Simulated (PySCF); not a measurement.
# PBE0/STO-6G run of BCl (SMILES [B]Cl)

Aim: the vertical ionisation energy of BCl at PBE0/STO-6G, from 2 runs. Input form: a Python script.

The calculation is run with PySCF 2.14.0.

12 further runs of the same task are left out: 2 that didn't finish, 10 set aside as unsound or not needed.

## 1. The system as given

BCl has 2 atoms, charge 0, and is taken as a singlet. SMILES: `[B]Cl`. The shape is that of a GFN2-xTB optimisation.

Bond lengths: B1–Cl2 1.579 Å.

## 2. A single-point energy at PBE0/STO-6G

job.py reads:

```python
from pyscf import gto, dft

mol = gto.Mole()
mol.atom = '''
B      0.000000     0.000000     0.000000
Cl     0.000000     0.000000     2.982989
'''
mol.unit = 'bohr'
mol.max_memory = 1860
mol.basis = 'sto-6g'
mol.verbose = 3
mol.build()

ks = dft.RKS(mol)
ks.xc = 'pbe0'
ks.conv_tol = 1e-10
ks.grids.level = 5
ks.kernel()
if not ks.converged:
    ks = ks.newton().run(ks.mo_coeff, ks.mo_occ)

e_tot = ks.e_tot
print('E(%s) = %.9f' % ('PBE0', e_tot))
```

On the command line:

```bash
$ OMP_NUM_THREADS=1 python job.py
```

Output:

```text
converged SCF energy = -483.089218078371
E(PBE0) = -483.089218078
```

Wall time 1.4 s (1 thread of Arm Neoverse V1, shared host); peak memory 0.16 GiB.

## 3. The doublet cation

input.py reads:

```python
from pyscf import gto, dft

mol = gto.Mole()
mol.atom = [
    ('B', (0.000000, 0.000000, 0.000000)),
    ('Cl', (0.000000, 0.000000, 1.578530)),
]
mol.verbose = 3
mol.spin = 1
mol.max_memory = 1860
mol.basis = 'sto-6g'
mol.charge = 1
mol.build()

mf = dft.UKS(mol)
mf.xc = 'pbe0'
mf.grids.level = 5
mf.conv_tol = 1e-10
mf.kernel()
if not mf.converged:
    mf = mf.newton().run(mf.mo_coeff, mf.mo_occ)

e_final = mf.e_tot
print('E = %.10f Eh' % e_final)
```

On the command line:

```bash
$ OMP_NUM_THREADS=1 python input.py
```

Output:

```text
converged SCF energy = -482.801676847232  <S^2> = 0.76208748  2S+1 = 2.0120512
E = -482.8016768472 Eh
```

Run time: 2 s. Hardware: 1 thread of Arm Neoverse V1, shared host; peak memory 0.17 GiB.

## 4. What came out

At PBE0/STO-6G:

| quantity | value |
| --- | --- |
| singlet BCl: total energy | -483.08922 Eh |
| singlet BCl: dipole moment | 0.89 D |
| singlet BCl: HOMO energy | -4.13 eV |
| singlet BCl: LUMO energy | 1.92 eV |
| singlet BCl: HOMO–LUMO gap | 6.05 eV |
| doublet cation: total energy | -482.80168 Eh |
| doublet cation: HOMO energy (highest over α and β) | -17.55 eV |
| doublet cation: LUMO energy (lowest over α and β) | -11.04 eV |
| doublet cation: ⟨S²⟩ | 0.762 |
| vertical ionisation energy (to the doublet cation) | 7.824 eV |

What this shows: The vertical ionisation energy comes to 7.82 eV (180 kcal/mol). The negative HOMO energy of the first species, 4.13 eV, lies 3.69 eV below that difference. In a minimal basis such a difference can be off by several eV, whatever the method.
